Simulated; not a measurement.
Bond stretch in Si2, singlet (an excited spin state: the ground state is a triplet).

Levels of theory: RKS-PBE = unnamed code with restricted PBE/cc-pVDZ; UKS-PBE = unrestricted PBE/cc-pVDZ; RKS-PBE0 = restricted PBE0/cc-pVDZ; FCI = full CI/cc-pVDZ, frozen core.

Energies relative to the lowest point of each curve between 2.23 and 2.81 Å, where full CI is lowest, in kcal/mol; the last columns give the error against full CI:

```csv
R / Å,RKS-PBE,UKS-PBE,RKS-PBE0,FCI,RKS-PBE − FCI,UKS-PBE − FCI,RKS-PBE0 − FCI
2.23,1.3,0.6,0.8,1.6,-0.2,-0.9,-0.7
2.31,0.0,0.0,0.0,0.0,0.0,0.0,0.0
2.40,0.3,0.8,1.2,0.3,0.0,0.5,0.9
2.53,3.5,4.7,5.7,3.3,0.2,1.4,2.3
2.64,7.9,9.4,11.1,7.3,0.6,2.1,3.8
2.81,16.1,18.2,21.0,14.5,1.6,3.6,6.5
3.00,26.3,28.7,33.0,22.8,3.4,5.9,10.2
3.24,38.9,41.7,47.9,31.9,7.0,9.8,16.0
3.56,53.9,55.7,65.7,40.5,13.5,15.2,25.3
3.95,68.5,64.6,83.4,46.2,22.4,18.5,37.3
```

RKS-PBE is furthest from FCI at 3.95 (22.4 kcal/mol, above); its mean absolute error over the points is 4.9 kcal/mol.

UKS-PBE is furthest from FCI at 3.95 (18.5 kcal/mol, above); its mean absolute error over the points is 5.8 kcal/mol.

RKS-PBE0 is furthest from FCI at 3.95 (37.3 kcal/mol, above); its mean absolute error over the points is 10.3 kcal/mol.

The scan ran from 1.59 to 7.59 Å; beyond the distances shown full CI changes its symmetry label. The restricted form behind RKS-PBE, RKS-PBE0 keeps the bonding electrons paired and can't separate into open-shell fragments. The unrestricted solution behind UKS-PBE changes between 3.24 and 3.56 Å, which can leave a kink. The unrestricted determinant behind UKS-PBE is spin-contaminated at 2.23 to 3.95 Å (<S²> up to 1.8, against 0.00 for a pure singlet).
